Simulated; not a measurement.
Input file:

```yaml
crystal:
  periodic: [false, false, false]
  atoms:
    - {symbol: N, position_ang: [0.000000, 0.000000, -1.943000]}
    - {symbol: Al, position_ang: [0.000000, 0.000000, -0.126200]}
    - {symbol: P, position_ang: [0.000000, 0.000000, 2.069200]}
basis:
  gaussian: {orbitals: 6-31G}
magnetization: {spin_polarized: false, initial_magnetization: 1}
hamiltonian: {xc: {name: r2SCAN}}
correlation: {method: fic_mrcisd_q, electrons: outside_noble_gas}
```

```sh
$ dft run in.yaml --threads 1 --pin off --events-out ev --progress --plain --max-ram 2393MiB
```

Problem. One thing in this input was set wrong on purpose, beside settings that are merely unusual. What is the gravest fault, and what does the program do?

Solution. Method needs an active space. How the run ends: refused.
```
Error: this correlation method needs an active space: name one as the reference
```

The CCSD(T)/6-31G run behind this (3 atoms in its input) lasted 0.03 s of wall time on one thread of Arm Neoverse V1. The host was shared, so the time is rough. The program was a development build.
